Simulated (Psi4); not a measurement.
# M06-2X/aug-cc-pVDZ run of CH4OSi (SMILES CO[SiH])

What is the vertical electron affinity of CH4OSi at M06-2X/aug-cc-pVDZ? 

The calculation is run with Psi4 1.11.

2 further runs of the same task are left out: 2 set aside as unsound or not needed. Runs told in other sessions of the task aren't counted.

### 1 The system as given

CH4OSi: 7 atoms, total charge 0, spin state singlet. SMILES: `CO[SiH]`. The shape is that of a PBE0-D4/def2-TZVP optimisation. This is one conformer, not always the lowest.

Bond lengths: C1–O2 1.410 Å, O2–Si3 1.639 Å, C1–H4 1.092 Å, C1–H5 1.095 Å, C1–H6 1.092 Å, Si3–H7 1.552 Å. Angles: C1–O2–Si3 130.6°, O2–C1–H4 109.2°, O2–C1–H5 110.9°, O2–C1–H6 109.2°, O2–Si3–H7 97.1°, H4–C1–H5 109.5°, H4–C1–H6 108.5°, H5–C1–H6 109.5°.

### 2 The energy at M06-2X/aug-cc-pVDZ

ch4osi.xyz

```xyz
7
CH4OSi
C     -0.512400     0.485500    -0.338500
O     -0.443200    -0.446500     0.717600
Si     0.796900    -1.387300     1.229900
H     -1.296400     0.180800    -1.035500
H      0.443800     0.547500    -0.868700
H     -0.769300     1.467500     0.065400
H      1.841700    -0.915600     0.184100
```

ch4osi_ase.py

```python
import numpy as np
from ase.calculators.psi4 import Psi4
from ase.io import read

a = read('ch4osi.xyz')
calc = Psi4(atoms=a, method='m06-2x', basis='aug-cc-pVDZ', memory='2200MB', num_threads=1, charge=0, multiplicity=1, label='ch4osi')
calc.psi4.set_options({'puream': True, 'e_convergence': 1e-09, 'd_convergence': 1e-08, 'scf_type': 'pk', 'dft_radial_points': 99, 'dft_spherical_points': 590})
a.calc = calc

print(f'energy: {a.get_potential_energy():.6f} eV')
```

Started as:

```console
python ch4osi_ase.py
```

ch4osi.dat, shortened:

```text
[...]
  Running in c1 symmetry.
[...]
  Nuclear repulsion =  101.069904478392957
[...]
  Multiplicity = 1
[...]
  Nalpha       = 16
  Nbeta        = 16
[...]
    Number of basis functions: 109
[...]
   @RKS iter   1:  -404.97498102792662   -4.83960e-01   5.33803e-03 ADIIS/DIIS
[...]
   @RKS iter  11:  -405.13826476404097   -2.16005e-12   3.91350e-09 DIIS
[...]
    Orbital Energies [Eh]
    ---------------------
    Doubly Occupied:
       1A    -67.053668     2A    -19.664740     3A    -10.601505
       4A     -5.578128     5A     -3.886087     6A     -3.883878
       7A     -3.880413     8A     -1.154491     9A     -0.794517
      10A     -0.611321    11A     -0.538398    12A     -0.535427
      13A     -0.466726    14A     -0.388027    15A     -0.387729
      16A     -0.277348
[...]
  @RKS Final Energy:  -405.13826476404097
   => Energetics <=
    Nuclear Repulsion Energy =            101.0699044783929565
    One-Electron Energy =                -758.8370378202698703
    Two-Electron Energy =                 269.9734546797872667
    DFT Exchange-Correlation Energy =     -17.3445861019512932
    Empirical Dispersion Energy =           0.0000000000000000
    VV10 Nonlocal Energy =                  0.0000000000000000
    Total Energy =                       -405.1382647640409687
[...]
 Multipole Moments:
 ------------------------------------------------------------------------------------
     Multipole            Electronic (a.u.)      Nuclear  (a.u.)        Total (a.u.)
 ------------------------------------------------------------------------------------
 L = 1.  Multiply by 2.5417464519 to convert [e a0] to [Debye]
 Dipole X            :          0.3552033           -0.3626770           -0.0074737
 Dipole Y            :         -3.2086165            3.6121422            0.4035256
 Dipole Z            :          3.5805434           -4.0483827           -0.4678394
 Magnitude           :                                                    0.6178693
[...]
```

The script printed:

```text
energy: -11024.373716 eV
```

It took 38 s on 1 thread of Intel Xeon 6975P-C (Granite Rapids), shared host; peak memory 1.1 GiB.

### 3 The doublet anion

input.in

```
memory 2200 mb

molecule geom {
  -1 2
  C
  O 1 R2
  Si 2 R3 1 A3
  H 1 R4 2 A4 3 D4
  H 1 R5 4 A5 2 D5
  H 1 R6 4 A6 5 D6
  H 3 R7 2 A7 1 D7

  R2 = 1.410234
  R3 = 1.63872
  A3 = 130.592
  R4 = 1.092386
  A4 = 109.1901
  D4 = 120.92578
  R5 = 1.095114
  A5 = 109.48344
  D5 = 121.61844
  R6 = 1.092454
  A6 = 108.53334
  D6 = 119.44861
  R7 = 1.551711
  A7 = 97.14136
  D7 = -0.00713
  units angstrom
  symmetry c1
}

set basis aug-cc-pVDZ
set reference uks
set puream true
set e_convergence 1e-09
set d_convergence 1e-08
set scf_type pk
set dft_radial_points 99
set dft_spherical_points 590
set maxiter 100

e_tot, wfn = energy("m06-2x", return_wfn=True)
oeprop(wfn, "QUADRUPOLE", "DIPOLE", "MAYER_INDICES", title="M06-2X")
print_variables()
```

Started as:

```console
psi4 -n 1 input.in input.out
```

input.out, shortened:

```text
[...]
  Running in c1 symmetry.
[...]
  Nuclear repulsion =  101.069910450782501
[...]
  Multiplicity = 2
[...]
  Nalpha       = 17
  Nbeta        = 16
[...]
    Number of basis functions: 109
[...]
   @UKS iter   1:  -404.89564942027255   -4.04628e-01   5.99599e-03 DIIS/ADIIS
[...]
   @UKS iter  14:  -405.14367503410460   -6.13909e-12   4.63008e-09 DIIS
[...]
   @S^2 Observed:                7.540410103E-01
[...]
  @UKS Final Energy:  -405.14367503410460
   => Energetics <=
    Nuclear Repulsion Energy =            101.0699104507825012
    One-Electron Energy =                -765.2447162033635095
    Two-Electron Energy =                 276.4669022581156810
    DFT Exchange-Correlation Energy =     -17.4357715396392479
    Empirical Dispersion Energy =           0.0000000000000000
    VV10 Nonlocal Energy =                  0.0000000000000000
    Total Energy =                       -405.1436750341046036
  UHF NO Occupations:
  HONO-2 :   15  A 1.9996134
  HONO-1 :   16  A 1.9986970
[...]
 Multipole Moments:
 ------------------------------------------------------------------------------------
     Multipole            Electronic (a.u.)      Nuclear  (a.u.)        Total (a.u.)
 ------------------------------------------------------------------------------------
 L = 1.  Multiply by 2.5417464519 to convert [e a0] to [Debye]
 Dipole X            :         -0.0007551            0.0000147           -0.0007404
 Dipole Y            :          1.1326273            0.1004695            1.2330968
 Dipole Z            :          3.4732349           -5.4367652           -1.9635303
 Magnitude           :                                                    2.3186159
 L = 2.  Multiply by 1.3450342976 to convert [e a0^2] to [Debye ang]
 Quadrupole XX       :        -37.0489443            5.6162341          -31.4327102
 Quadrupole XY       :         -0.0016292            0.0019908            0.0003617
[...]
```

Run time: 62 s. Hardware: 1 thread of Intel Xeon 6975P-C (Granite Rapids), shared host; peak memory 1 GiB.

### 4 Summary of results

At M06-2X/aug-cc-pVDZ:

| quantity | value |
| --- | --- |
| singlet CH4OSi: total energy | -405.13826 Eh |
| singlet CH4OSi: dipole moment | 1.57 D |
| singlet CH4OSi: HOMO energy | -7.55 eV |
| singlet CH4OSi: LUMO energy | -1.21 eV |
| singlet CH4OSi: HOMO–LUMO gap | 6.34 eV |
| doublet anion: total energy | -405.14368 Eh |
| doublet anion: HOMO energy (highest over α and β) | 0.83 eV |
| doublet anion: LUMO energy (lowest over α and β) | 2.88 eV |
| doublet anion: ⟨S²⟩ | 0.754 |
| vertical electron affinity (to the doublet anion) | 0.147 eV |

At fixed nuclei the extra electron is bound by 0.15 eV (14.2 kJ/mol). The HOMO (doublet anion) lies at positive energy, 0.83 eV, from the functional's self-interaction, a short basis or an electron that isn't bound; only total energies against the neutral tell.
